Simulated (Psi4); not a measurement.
**PBE0/6-311++G(3df,3pd) (sweep point 9) run of MgH2 (SMILES [H][Mg][H])**

What is the energy change on altering one bond length of MgH2 at PBE0/6-311++G(3df,3pd) (sweep point 9)? 

The results are computed with Psi4 1.11.

### 1 The system as given

The species is MgH2 (3 atoms), meant as a singlet with charge 0. As SMILES, `[H][Mg][H]`. The shape comes from GFN2-xTB, which is rough for such elements, and wasn't checked as a minimum.

Bond lengths: Mg1–H2 1.630 Å, Mg1–H3 1.633 Å. Angles: H2–Mg1–H3 179.9°.

### 2 The energy at PBE0/6-311++G(3df,3pd) (sweep point 9)

Contents of job.inp:

```
memory 1600 MB

molecule system {
  0 1
  Mg     0.000850     0.000480     0.000960
  H     -0.017730    -0.021700     1.630720
  H      0.016880     0.021220    -1.631680
  symmetry c1
}

set {
  basis                6-311++G(3df,3pd)
  reference            rks
  puream               true
  scf_type             pk
  dft_radial_points    99
  dft_spherical_points 590
}

result, w = energy('pbe0', return_wfn=True)
print_variables()
```

The run is started by

```
psi4 -i job.inp -o job.out -n 1
```

job.out, shortened:

```text
[...]
  Running in c1 symmetry.
[...]
  Nuclear repulsion =    7.946907075330554
[...]
  Multiplicity = 1
[...]
  Nalpha       = 7
  Nbeta        = 7
[...]
    Number of basis functions: 83
[...]
   @RKS iter   1:  -201.06923790115019   -3.65451e-01   4.73442e-03 ADIIS/DIIS
[...]
   @RKS iter   6:  -201.12244896352121   -9.70203e-09   1.12612e-07 DIIS
[...]
    Orbital Energies [Eh]
    ---------------------
    Doubly Occupied:
       1A    -46.902051     2A     -3.137821     3A     -1.864295
       4A     -1.864295     5A     -1.856014     6A     -0.317100
       7A     -0.265923
[...]
  @RKS Final Energy:  -201.12244896352121
   => Energetics <=
    Nuclear Repulsion Energy =              7.9469070753305537
    One-Electron Energy =                -296.5397060735191417
    Two-Electron Energy =                 100.4091947333288175
    DFT Exchange-Correlation Energy =     -12.9388446986614500
    Empirical Dispersion Energy =           0.0000000000000000
    VV10 Nonlocal Energy =                  0.0000000000000000
    Total Energy =                       -201.1224489635212080
[...]
 Multipole Moments:
 ------------------------------------------------------------------------------------
     Multipole            Electronic (a.u.)      Nuclear  (a.u.)        Total (a.u.)
 ------------------------------------------------------------------------------------
 L = 1.  Multiply by 2.5417464519 to convert [e a0] to [Debye]
 Dipole X            :         -0.0052543            0.0025309           -0.0027234
 Dipole Y            :          0.0048645           -0.0024891            0.0023754
 Dipole Z            :          0.0000000           -0.0000000            0.0000000
 Magnitude           :                                                    0.0036138
[...]
```

It took 3.6 s on 1 thread of AMD EPYC 9R45 (Zen 5), shared host; peak memory 0.66 GiB.

### 3 The distorted shape, same level

Contents of input.inp:

```
memory 1.6 GB

molecule system {
  0 1
  Mg     0.015714     0.018224    -1.302818
  H     -0.017730    -0.021700     1.630720
  H      0.031744     0.038964    -2.935458
  symmetry c1
}

set globals {
  basis 6-311++G(3df,3pd)
  reference rks
  puream true
  scf_type pk
  dft_radial_points 99
  dft_spherical_points 590
}

result, w = energy("pbe0", return_wfn=True)
```

The run is started by

```
psi4 -n 1 input.inp input.out
```

input.out, shortened:

```text
[...]
  Running in c1 symmetry.
[...]
  Nuclear repulsion =    6.169179763085853
[...]
  Multiplicity = 1
[...]
  Nalpha       = 7
  Nbeta        = 7
[...]
    Number of basis functions: 83
[...]
   @RKS iter   1:  -200.98778140219525   -3.41770e-01   4.50756e-03 ADIIS/DIIS
[...]
   @RKS iter   7:  -201.04489751903128   -5.67753e-08   5.74313e-07 DIIS
[...]
    Orbital Energies [Eh]
    ---------------------
    Doubly Occupied:
       1A    -46.976427     2A     -3.204699     3A     -1.930505
       4A     -1.930505     5A     -1.923783     6A     -0.330605
       7A     -0.218867
[...]
  @RKS Final Energy:  -201.04489751903128
   => Energetics <=
    Nuclear Repulsion Energy =              6.1691797630858529
    One-Electron Energy =                -292.2793585042131781
    Two-Electron Energy =                  97.9093943162558276
    DFT Exchange-Correlation Energy =     -12.8441130941598232
    Empirical Dispersion Energy =           0.0000000000000000
    VV10 Nonlocal Energy =                  0.0000000000000000
    Total Energy =                       -201.0448975190312808
[...]
 Multipole Moments:
 ------------------------------------------------------------------------------------
     Multipole            Electronic (a.u.)      Nuclear  (a.u.)        Total (a.u.)
 ------------------------------------------------------------------------------------
 L = 1.  Multiply by 2.5417464519 to convert [e a0] to [Debye]
 Dipole X            :         -0.0430578            0.0212998           -0.0217580
 Dipole Y            :         -2.3005295            1.1243174           -1.1762120
 Dipole Z            :         -0.0000000            0.0000000           -0.0000000
 Magnitude           :                                                    1.1764133
[...]
```

Run time: 3.9 s. Hardware: 1 thread of AMD EPYC 9R45 (Zen 5), shared host; peak memory 0.64 GiB.

### 4 Outcome

At PBE0/6-311++G(3df,3pd) (sweep point 9):

| quantity | value |
| --- | --- |
| first shape: total energy | -201.12245 Eh |
| first shape: dipole moment | 0.01 D |
| first shape: HOMO energy | -7.24 eV |
| first shape: LUMO energy | -0.63 eV |
| first shape: HOMO–LUMO gap | 6.61 eV |
| distorted shape: total energy | -201.04490 Eh |
| distorted shape: dipole moment | 2.99 D |
| distorted shape: HOMO energy | -5.96 eV |
| distorted shape: LUMO energy | -2.19 eV |
| distorted shape: HOMO–LUMO gap | 3.77 eV |
| energy change with the Mg1–H2 bond stretched from 1.630 to 2.934 Å | 2.110 eV |

In words: One bond (distorted shape) is far stretched, which a spin-restricted single reference describes badly; a broken-symmetry solution may lie lower. With the Mg1–H2 bond stretched from 1.630 to 2.934 Å the energy rises by 2.11 eV (49 kcal/mol). The first shape isn't relaxed at this level, so the change isn't measured from a minimum. A restricted reference can't describe the breaking bond well at this length.
